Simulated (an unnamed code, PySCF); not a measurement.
Noncovalent pair: C2H2 (SMILES C#C) (first 4 atoms) with C2H2 (SMILES C#C); geometry from B3LYP-D3(BJ)/def2-TZVP, rigid monomers moved along the line of their centres of mass till H4···C6 is 3.10 Å.
(charge 0, multiplicity 1):
```xyz
8

C      0.02740    -0.06385    -1.16162
C     -0.01756     0.00860     0.03286
H      0.06688    -0.12775    -2.22157
H     -0.05589     0.07137     1.09554
C     -0.35862     0.51461     4.21033
C      0.34537    -0.44997     4.12608
H     -0.98318     1.37130     4.28901
H      0.97002    -1.30698     4.05107
```

Counterpoise-corrected where a basis set is named; no monomer relaxation.

Correlated levels freeze the cores. CBS(a, b) extrapolates the correlation energy as X⁻³ and adds the Hartree–Fock energy of set b.

Programs: unnamed code (Gaussian orbitals); PySCF for the dispersion terms. Each number belongs to the level named beside it.

PBE/def2-TZVPPD gives -45.6 meV for the interaction energy.

Where do these levels fall relative to PBE: PBE-D3(BJ)/def2-TZVPPD, r2SCAN/def2-TZVPPD, B3LYP/def2-TZVPPD, wB97M-V/def2-TZVPPD, MP2/CBS(aug-cc-pVDZ, aug-cc-pVTZ), MP2/CBS(aug-cc-pVDZ, aug-cc-pVTZ) + ΔCCSD(T)/aug-cc-pVDZ.

PBE-D3(BJ)/def2-TZVPPD -19.0; r2SCAN/def2-TZVPPD 1.3; B3LYP/def2-TZVPPD 15.7; wB97M-V/def2-TZVPPD -7.9; MP2/CBS(aug-cc-pVDZ, aug-cc-pVTZ) -11.3; MP2/CBS(aug-cc-pVDZ, aug-cc-pVTZ) + ΔCCSD(T)/aug-cc-pVDZ -8.4 meV. 2 of 6 lie above PBE; the widest gap is to PBE-D3(BJ)/def2-TZVPPD.

The unnamed code is an electronic-structure program.
